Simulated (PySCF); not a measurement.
# SiN: changing the method

Starting from one script, swap the method and compare what comes out for SiN.

Program: PySCF 2.14.0. Level of theory: method and basis as typed in the scripts. These are calculated values, not measurements.

3 further runs of the same task are left out: 3 that didn't finish.

## (1) Where the work starts

SiN: 2 atoms, charge 0, spin multiplicity 2.

Bond lengths: Si1–N2 1.593 Å.

## (2) The run that the others are compared with

input.py

```python
from pyscf import gto, scf, mp

mol = gto.M(
    atom='Si 0 0 0; N 0 0 1.593',
    basis='lanl2dz',
    ecp={'Si': 'lanl2dz'},
    charge=0,
    spin=1,
    verbose=4,
)
mf = scf.UHF(mol)
mf = mf.newton()
mf.kernel()
mp.MP2(mf).kernel()
mf.dip_moment()
print('orbital energies (hartree):', [e[max(0, n-3):n+3].round(4) for e, n in zip(mf.mo_energy, mol.nelec)])
```

Launch:

```sh
> OMP_NUM_THREADS=1 python input.py
```

Standard output:

```text
PySCF version 2.14.0

[INPUT] verbose = 4
[INPUT] num. atoms = 2
[INPUT] num. electrons = 11
[INPUT] charge = 0
[INPUT] spin (= nelec alpha-beta = 2S) = 1
[INPUT] symmetry False subgroup None
[INPUT] Mole.unit = angstrom
[INPUT] Symbol           X                Y                Z      unit          X                Y                Z       unit  Magmom
[INPUT]  1 Si     0.000000000000   0.000000000000   0.000000000000 AA    0.000000000000   0.000000000000   0.000000000000 Bohr   0.0
[INPUT]  2 N      0.000000000000   0.000000000000   1.593000000000 AA    0.000000000000   0.000000000000   3.010333716432 Bohr   0.0

nuclear repulsion = 9.3012943538983
number of shells = 9
number of NR pGTOs = 37
number of NR cGTOs = 17
basis = lanl2dz
ecp = {'Si': 'lanl2dz'}

******** <class 'pyscf.soscf.newton_ah.SecondOrderUHF'> ********
method = SecondOrderUHF
initial guess = minao
damping factor = 0
level_shift factor = 0
DIIS = <class 'pyscf.scf.diis.CDIIS'>
diis_start_cycle = 1
diis_space = 8
diis_damp = 0
SCF conv_tol = 1e-09
SCF conv_tol_grad = None
SCF max_cycles = 50
direct_scf = True
direct_scf_tol = 1e-13
number electrons alpha = 6  beta = 5
******** <class 'pyscf.scf.uhf.UHF'> Newton solver flags ********
SCF tol = 1e-09
conv_tol_grad = None
max. SCF cycles = 50
direct_scf = True
direct_scf_tol = 1e-13
max_cycle_inner = 12
max_stepsize = 0.05
ah_start_tol = 1e+09
ah_level_shift = 0
ah_conv_tol = 1e-12
ah_lindep = 1e-14
ah_start_cycle = 1
ah_max_cycle = 40
ah_grad_trust_region = 2.5
kf_interval = 4
kf_trust_region = 5
canonicalization = True
Set conv_tol_grad to 3.16228e-05
[... the frontier-level lines of each cycle are left out ...]

Initial guess E= -57.7702819043478  |g|= 0.529831
macro= 0  E= -58.0390315135501  delta_E= -0.26875  |g|= 0.166966  3 KF 18 JK
macro= 1  E= -58.0745553350549  delta_E= -0.0355238  |g|= 0.0378296  3 KF 10 JK
macro= 2  E= -58.0754045231568  delta_E= -0.000849188  |g|= 0.000282708  3 KF 12 JK
macro= 3  E= -58.0754045268096  delta_E= -3.65276e-09  |g|= 3.21402e-05  1 KF 5 JK
macro= 4  E= -58.0754045268096  delta_E= 1.42109e-14  |g|= 5.98886e-06  1 KF 2 JK
Canonicalize SCF orbitals
macro X = 5  E=-58.0754045268096  |g|= 5.98886e-06  total 12 KF 53 JK
converged SCF energy = -58.0754045268096  <S^2> = 1.4292003  2S+1 = 2.5916793

******** <class 'pyscf.mp.ump2.UMP2'> ********
nocc = (np.int64(6), np.int64(5)), nmo = (17, 17)
E(UMP2) = -58.1882454481066  E_corr = -0.112840921297077
E(SCS-UMP2) = -58.1807349851981  E_corr = -0.105330458388589
E_corr(same-spin) = -0.0347061313475806
E_corr(oppo-spin) = -0.0781347899494961
Dipole moment(X, Y, Z, Debye): -0.00000, -0.00000, -0.87737
orbital energies (hartree): [array([-0.5549, -0.5549, -0.4194,  0.0643,  0.0643,  0.1845]), array([-0.4814, -0.3604, -0.3604,  0.0168,  0.0844,  0.0844])]
```

It took 0.38 s on 1 thread of AMD EPYC 9R45, shared host; peak memory 0.14 GiB.

In short: E(SCF) = -58.075405 Eh, 5 macro-iterations, E(MP2) − E(SCF) = -0.11284 Eh, ⟨S²⟩ = 1.429, μ = 0.88 D (of the SCF density).

⟨S²⟩ = 1.43 against 0.75 for a pure state: the determinant is spin-contaminated. The bond length is a typed value, not an optimised one.

## (3) CASCI (ROHF)

Edit 1 changes step after the SCF: mp2 → casci; SCF type: UHF → ROHF; active space: none → 5 electrons in 6 orbitals.

input.py

```python
from pyscf import gto, scf, mcscf

mol = gto.M(
    atom='Si 0 0 0; N 0 0 1.593',
    basis='lanl2dz',
    ecp={'Si': 'lanl2dz'},
    charge=0,
    spin=1,
    verbose=4,
)
mf = scf.ROHF(mol)
mf = mf.newton()
mf.kernel()
mc = mcscf.CASCI(mf, 6, 5)
mc.kernel()
mc.analyze()
mf.dip_moment()
print('orbital energies (hartree):', mf.mo_energy[..., max(0, mol.nelec[1]-3):mol.nelec[0]+3].round(4))
```

Launch:

```sh
> OMP_NUM_THREADS=1 python input.py
```

Standard output:

```text
PySCF version 2.14.0

[INPUT] verbose = 4
[INPUT] num. atoms = 2
[INPUT] num. electrons = 11
[INPUT] charge = 0
[INPUT] spin (= nelec alpha-beta = 2S) = 1
[INPUT] symmetry False subgroup None
[INPUT] Mole.unit = angstrom
[INPUT] Symbol           X                Y                Z      unit          X                Y                Z       unit  Magmom
[INPUT]  1 Si     0.000000000000   0.000000000000   0.000000000000 AA    0.000000000000   0.000000000000   0.000000000000 Bohr   0.0
[INPUT]  2 N      0.000000000000   0.000000000000   1.593000000000 AA    0.000000000000   0.000000000000   3.010333716432 Bohr   0.0

nuclear repulsion = 9.3012943538983
number of shells = 9
number of NR pGTOs = 37
number of NR cGTOs = 17
basis = lanl2dz
ecp = {'Si': 'lanl2dz'}

******** <class 'pyscf.soscf.newton_ah.SecondOrderROHF'> ********
method = SecondOrderROHF
initial guess = minao
damping factor = 0
level_shift factor = 0
DIIS = <class 'pyscf.scf.diis.CDIIS'>
diis_start_cycle = 1
diis_space = 8
diis_damp = 0
SCF conv_tol = 1e-09
SCF conv_tol_grad = None
SCF max_cycles = 50
direct_scf = True
direct_scf_tol = 1e-13
num. doubly occ = 5  num. singly occ = 1
******** <class 'pyscf.scf.rohf.ROHF'> Newton solver flags ********
SCF tol = 1e-09
conv_tol_grad = None
max. SCF cycles = 50
direct_scf = True
direct_scf_tol = 1e-13
max_cycle_inner = 12
max_stepsize = 0.05
ah_start_tol = 1e+09
ah_level_shift = 0
ah_conv_tol = 1e-12
ah_lindep = 1e-14
ah_start_cycle = 1
ah_max_cycle = 40
ah_grad_trust_region = 2.5
kf_interval = 4
kf_trust_region = 5
canonicalization = True
Set conv_tol_grad to 3.16228e-05
  HOMO = -0.13707980331526  LUMO = 0.108593915417993  gap/eV = 6.68512
Initial guess E= -57.7702819043478  |g|= 0.682683
macro= 0  E= -58.0384385099062  delta_E= -0.268157  |g|= 0.15014  3 KF 18 JK
macro= 1  E= -58.0520760778927  delta_E= -0.0136376  |g|= 0.0225787  3 KF 9 JK
macro= 2  E= -58.0520818888761  delta_E= -5.81098e-06  |g|= 0.000164161  2 KF 8 JK
macro= 3  E= -58.0520818888766  delta_E= -5.40012e-13  |g|= 8.61648e-06  1 KF 2 JK
Canonicalize SCF orbitals
macro X = 4  E=-58.0520818888766  |g|= 8.61648e-06  total 10 KF 42 JK
converged SCF energy = -58.0520818888766

******** <class 'pyscf.mcscf.casci.CASCI'> ********
CAS (3e+2e, 6o), ncore = 3, nvir = 8
natorb = False
canonicalization = True
sorting_mo_energy = False
******** <class 'pyscf.fci.direct_spin1.FCISolver'> ********
max. cycles = 200
conv_tol = 1e-08
davidson only = False
linear dependence = 1e-12
level shift = 0.001
max iter space = 12
nroots = 1
pspace_size = 400
spin = None
Density matrix diagonal elements [1.91904319e+00 1.91904319e+00 9.99008413e-01 8.06659387e-02
 8.06659387e-02 1.57333617e-03]
CASCI converged
CASCI E = -58.1025230519110  E(CI) = -6.94823661523972  S^2 = 0.7500000
Natural occ [1.91985190e+00 1.91985190e+00 9.99014869e-01 7.98572218e-02
 7.98572218e-02 1.56688051e-03]
Natural orbital (expansion on meta-Lowdin AOs) in CAS space
               #1        #2        #3        #4        #5
0 Si 3s         -0.00000  -0.00000   0.06142   0.00000  -0.00000
0 Si 4s          0.00000  -0.00000   0.10996   0.00000  -0.00000
0 Si 3px         0.45769   0.14441  -0.00000   0.26785   0.63742
0 Si 3py        -0.14441   0.45769   0.00000   0.63742  -0.26785
0 Si 3pz        -0.00000   0.00000  -0.37694  -0.00000   0.00000
0 Si 4px         0.13570   0.04282  -0.00000   0.21150   0.50333
0 Si 4py        -0.04282   0.13570   0.00000   0.50333  -0.21150
0 Si 4pz        -0.00000   0.00000  -0.04236   0.00000  -0.00000
1 N 1s           0.00000  -0.00000   0.00230   0.00000  -0.00000
1 N 2s           0.00000  -0.00000   0.34232   0.00000  -0.00000
1 N 3s           0.00000  -0.00000   0.02231   0.00000  -0.00000
1 N 2px          0.81793   0.25808  -0.00000  -0.18105  -0.43087
1 N 2py         -0.25808   0.81793   0.00000  -0.43087   0.18105
1 N 2pz          0.00000  -0.00000   0.85004   0.00000  -0.00000
1 N 3px          0.11203   0.03535  -0.00000  -0.02860  -0.06807
1 N 3py         -0.03535   0.11203   0.00000  -0.06807   0.02860
1 N 3pz         -0.00000  -0.00000   0.00050   0.00000  -0.00000
               #6
0 Si 3s          0.22268
0 Si 4s          0.26322
0 Si 3px         0.00000
0 Si 3py        -0.00000
0 Si 3pz         0.36818
0 Si 4px         0.00000
0 Si 4py        -0.00000
0 Si 4pz         0.80742
1 N 1s           0.00103
1 N 2s          -0.15996
1 N 3s           0.10462
1 N 2px         -0.00000
1 N 2py          0.00000
1 N 2pz          0.21497
1 N 3px         -0.00000
1 N 3py          0.00000
1 N 3pz          0.10443
<mo_coeff-mcscf|mo_coeff-hf>  1      1        0.99999998
<mo_coeff-mcscf|mo_coeff-hf>  2      2        0.99981038
<mo_coeff-mcscf|mo_coeff-hf>  3      3        0.99981040
<mo_coeff-mcscf|mo_coeff-hf>  4      4        1.00000000
<mo_coeff-mcscf|mo_coeff-hf>  5      5        1.00000000
<mo_coeff-mcscf|mo_coeff-hf>  6      6        1.00000000
<mo_coeff-mcscf|mo_coeff-hf>  7      7        1.00000000
<mo_coeff-mcscf|mo_coeff-hf>  8      8        1.00000000
<mo_coeff-mcscf|mo_coeff-hf>  9      9        1.00000000
<mo_coeff-mcscf|mo_coeff-hf>  10     10       0.85961013
<mo_coeff-mcscf|mo_coeff-hf>  10     11      -0.51081723
<mo_coeff-mcscf|mo_coeff-hf>  11     10       0.51081723
<mo_coeff-mcscf|mo_coeff-hf>  11     11       0.85961013
<mo_coeff-mcscf|mo_coeff-hf>  12     12       0.99636995
<mo_coeff-mcscf|mo_coeff-hf>  13     13       0.99641810
<mo_coeff-mcscf|mo_coeff-hf>  14     14       0.90738976
<mo_coeff-mcscf|mo_coeff-hf>  14     15      -0.42012813
<mo_coeff-mcscf|mo_coeff-hf>  15     14       0.42012813
<mo_coeff-mcscf|mo_coeff-hf>  15     15       0.90738976
<mo_coeff-mcscf|mo_coeff-hf>  16     16       0.99995343
<mo_coeff-mcscf|mo_coeff-hf>  17     17       0.99999666
** Largest CI components **
  [alpha occ-orbitals] [beta occ-orbitals]            CI coefficient
  [0 1 2]              [0 1]                           0.951184858720
  [1 2 3]              [1 3]                           0.114729303584
  [0 2 4]              [0 4]                           0.114729303584
 ** Mulliken pop on meta-lowdin orthogonal AOs  **
 ** Mulliken pop  **
pop of  0 Si 3s           1.56595
pop of  0 Si 4s           0.15934
pop of  0 Si 3px          0.48038
pop of  0 Si 3py          0.48038
pop of  0 Si 3pz          0.65934
pop of  0 Si 4px          0.06268
pop of  0 Si 4py          0.06268
pop of  0 Si 4pz          0.03647
pop of  1 N 1s            1.99999
pop of  1 N 2s            1.68076
pop of  1 N 3s            0.00241
pop of  1 N 2px           1.42972
pop of  1 N 2py           1.42972
pop of  1 N 2pz           0.89322
pop of  1 N 3px           0.02693
pop of  1 N 3py           0.02693
pop of  1 N 3pz           0.00312
 ** Mulliken atomic charges  **
charge of    0Si =      0.49278
charge of    1N =     -0.49278
Mulliken spin population analysis on meta-Lowdin AOs:
 ** Mulliken pop on meta-lowdin orthogonal AOs  **
 ** Mulliken pop  **
pop of  0 Si 3s           0.00367
pop of  0 Si 4s           0.01170
pop of  0 Si 3px         -0.06122
pop of  0 Si 3py         -0.06122
pop of  0 Si 3pz          0.13768
pop of  0 Si 4px         -0.01442
pop of  0 Si 4py         -0.01442
pop of  0 Si 4pz          0.00243
pop of  1 N 1s            0.00001
pop of  1 N 2s            0.11336
pop of  1 N 3s            0.00049
pop of  1 N 2px           0.09008
pop of  1 N 2py           0.09008
pop of  1 N 2pz           0.69795
pop of  1 N 3px           0.00192
pop of  1 N 3py           0.00192
pop of  1 N 3pz           0.00001
 ** Mulliken atomic charges  **
charge of    0Si =      3.99581
charge of    1N =      6.00419
spop of 0 Si 3s         0.00367
spop of 0 Si 4s         0.01170
spop of 0 Si 3px       -0.06122
spop of 0 Si 3py       -0.06122
spop of 0 Si 3pz        0.13768
spop of 0 Si 4px       -0.01442
spop of 0 Si 4py       -0.01442
spop of 0 Si 4pz        0.00243
spop of 1 N 1s          0.00001
spop of 1 N 2s          0.11336
spop of 1 N 3s          0.00049
spop of 1 N 2px         0.09008
spop of 1 N 2py         0.09008
spop of 1 N 2pz         0.69795
spop of 1 N 3px         0.00192
spop of 1 N 3py         0.00192
spop of 1 N 3pz         0.00001
Mulliken atomic spins:
spin of  0Si =      0.00419
spin of  1N =      0.99581
Dipole moment(X, Y, Z, Debye):  0.00000, -0.00000, -2.54870
orbital energies (hartree): [-0.4988 -0.4169 -0.4169 -0.2509  0.0496  0.0496  0.1824]
```

It took 0.45 s on 1 thread of AMD EPYC 9R45, shared host.

Outcome: E(SCF) = -58.052082 Eh (+0.6346 eV from the base), 4 macro-iterations, E(CAS) − E(SCF) = -0.05044 Eh, μ = 2.55 D (of the SCF density).

Natural occupations of the active orbitals: 1.92, 1.92, 1.00, 0.08, 0.08, 0.00. All lie within 0.1 of a whole number.

## (4) CCSD(T)

Edit 2 changes step after the SCF: mp2 → ccsd(t).

input.py: that of step 2 with these lines changed.

```diff
@@ -1,2 +1,2 @@
-from pyscf import gto, scf, mp
+from pyscf import gto, scf, cc
 
@@ -13,3 +13,5 @@
 mf.kernel()
-mp.MP2(mf).kernel()
+mycc = cc.CCSD(mf)
+mycc.kernel()
+mycc.ccsd_t()
 mf.dip_moment()
```

Launch:

```sh
> OMP_NUM_THREADS=1 python input.py
```

Standard output:

```text
PySCF version 2.14.0

[INPUT] verbose = 4
[INPUT] num. atoms = 2
[INPUT] num. electrons = 11
[INPUT] charge = 0
[INPUT] spin (= nelec alpha-beta = 2S) = 1
[INPUT] symmetry False subgroup None
[INPUT] Mole.unit = angstrom
[INPUT] Symbol           X                Y                Z      unit          X                Y                Z       unit  Magmom
[INPUT]  1 Si     0.000000000000   0.000000000000   0.000000000000 AA    0.000000000000   0.000000000000   0.000000000000 Bohr   0.0
[INPUT]  2 N      0.000000000000   0.000000000000   1.593000000000 AA    0.000000000000   0.000000000000   3.010333716432 Bohr   0.0

nuclear repulsion = 9.3012943538983
number of shells = 9
number of NR pGTOs = 37
number of NR cGTOs = 17
basis = lanl2dz
ecp = {'Si': 'lanl2dz'}

******** <class 'pyscf.soscf.newton_ah.SecondOrderUHF'> ********
method = SecondOrderUHF
initial guess = minao
damping factor = 0
level_shift factor = 0
DIIS = <class 'pyscf.scf.diis.CDIIS'>
diis_start_cycle = 1
diis_space = 8
diis_damp = 0
SCF conv_tol = 1e-09
SCF conv_tol_grad = None
SCF max_cycles = 50
direct_scf = True
direct_scf_tol = 1e-13
number electrons alpha = 6  beta = 5
******** <class 'pyscf.scf.uhf.UHF'> Newton solver flags ********
SCF tol = 1e-09
conv_tol_grad = None
max. SCF cycles = 50
direct_scf = True
direct_scf_tol = 1e-13
max_cycle_inner = 12
max_stepsize = 0.05
ah_start_tol = 1e+09
ah_level_shift = 0
ah_conv_tol = 1e-12
ah_lindep = 1e-14
ah_start_cycle = 1
ah_max_cycle = 40
ah_grad_trust_region = 2.5
kf_interval = 4
kf_trust_region = 5
canonicalization = True
Set conv_tol_grad to 3.16228e-05
[... the frontier-level lines of each cycle are left out ...]

Initial guess E= -57.7702819043478  |g|= 0.529831
macro= 0  E= -58.0390315135501  delta_E= -0.26875  |g|= 0.166966  3 KF 18 JK
macro= 1  E= -58.0745553350549  delta_E= -0.0355238  |g|= 0.0378296  3 KF 10 JK
macro= 2  E= -58.0754045231568  delta_E= -0.000849188  |g|= 0.000282708  3 KF 12 JK
macro= 3  E= -58.0754045268096  delta_E= -3.65276e-09  |g|= 3.21402e-05  1 KF 5 JK
macro= 4  E= -58.0754045268096  delta_E= 1.42109e-14  |g|= 5.98886e-06  1 KF 2 JK
Canonicalize SCF orbitals
macro X = 5  E=-58.0754045268096  |g|= 5.98886e-06  total 12 KF 53 JK
converged SCF energy = -58.0754045268096  <S^2> = 1.4292003  2S+1 = 2.5916793

******** <class 'pyscf.cc.uccsd.UCCSD'> ********
CC2 = 0
CCSD nocc = (np.int64(6), np.int64(5)), nmo = (17, 17)
max_cycle = 50
direct = 0
conv_tol = 1e-07
conv_tol_normt = 1e-06
diis_space = 6
diis_start_cycle = 0
diis_start_energy_diff = 1e+09
Init t2, MP2 energy = -0.112840921297077
Init E_corr(UCCSD) = -0.112840921311496
cycle = 1  E_corr(UCCSD) = -0.118362549274942  dE = -0.00552162796  norm(t1,t2) = 0.120261
cycle = 2  E_corr(UCCSD) = -0.129097099242086  dE = -0.01073455  norm(t1,t2) = 0.0695745
cycle = 3  E_corr(UCCSD) = -0.139838560296417  dE = -0.0107414611  norm(t1,t2) = 0.0573391
cycle = 4  E_corr(UCCSD) = -0.150843208547476  dE = -0.0110046483  norm(t1,t2) = 0.0326635
cycle = 5  E_corr(UCCSD) = -0.152446775503396  dE = -0.00160356696  norm(t1,t2) = 0.017217
cycle = 6  E_corr(UCCSD) = -0.154631450547898  dE = -0.00218467504  norm(t1,t2) = 0.00623465
cycle = 7  E_corr(UCCSD) = -0.154535542752212  dE = 9.59077957e-05  norm(t1,t2) = 0.00343016
cycle = 8  E_corr(UCCSD) = -0.154485232760029  dE = 5.03099922e-05  norm(t1,t2) = 0.00148473
cycle = 9  E_corr(UCCSD) = -0.15456830091308  dE = -8.30681531e-05  norm(t1,t2) = 0.000705916
cycle = 10  E_corr(UCCSD) = -0.154562899476518  dE = 5.40143656e-06  norm(t1,t2) = 0.000234336
cycle = 11  E_corr(UCCSD) = -0.154553992096952  dE = 8.90737957e-06  norm(t1,t2) = 0.000118198
cycle = 12  E_corr(UCCSD) = -0.154536990199262  dE = 1.70018977e-05  norm(t1,t2) = 7.68934e-05
cycle = 13  E_corr(UCCSD) = -0.154535288603834  dE = 1.70159543e-06  norm(t1,t2) = 3.57362e-05
cycle = 14  E_corr(UCCSD) = -0.154537467949114  dE = -2.17934528e-06  norm(t1,t2) = 2.23373e-05
cycle = 15  E_corr(UCCSD) = -0.154540650033596  dE = -3.18208448e-06  norm(t1,t2) = 1.37872e-05
cycle = 16  E_corr(UCCSD) = -0.154540831437605  dE = -1.81404009e-07  norm(t1,t2) = 3.68373e-06
cycle = 17  E_corr(UCCSD) = -0.154540921034054  dE = -8.95964491e-08  norm(t1,t2) = 1.51177e-06
cycle = 18  E_corr(UCCSD) = -0.154541011326061  dE = -9.02920063e-08  norm(t1,t2) = 6.3133e-07
UCCSD converged
E(UCCSD) = -58.22994553813562  E_corr = -0.1545410113260608
UCCSD(T) correction = -0.0057212527010485
Dipole moment(X, Y, Z, Debye): -0.00000, -0.00000, -0.87737
orbital energies (hartree): [array([-0.5549, -0.5549, -0.4194,  0.0643,  0.0643,  0.1845]), array([-0.4814, -0.3604, -0.3604,  0.0168,  0.0844,  0.0844])]
```

Run time: 0.51 s. Hardware: 1 thread of AMD EPYC 9R45, shared host.

This run: E(SCF) = -58.075405 Eh (no change), 5 macro-iterations, E(CCSD) − E(SCF) = -0.15454 Eh, (T) = -0.00572 Eh, ⟨S²⟩ = 1.429, μ = 0.88 D (of the SCF density).

[end of part 1 of 3]
